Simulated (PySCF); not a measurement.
These are B3LYP-D3(BJ)/def2-TZVP (PySCF) values and carry that method's errors. All species are isolated molecules in the gas phase. B3LYP has the VWN-RPA correlation part, as in Gaussian. 

Reference species (SMILES): `[C@H]12C[C@H]1C2` (neutral, multiplicity 1).

```json
{
  "LUMO": "1.45 eV",
  "dipole_moment": "0.72 D"
}
```

Changed species: `CC=C=C`.

Problem. What does the change do to the LUMO and dipole moment?

Solution. the LUMO drops by 1.34 eV, to 0.11 eV; the dipole moment falls by 0.27 D, to 0.45 D.
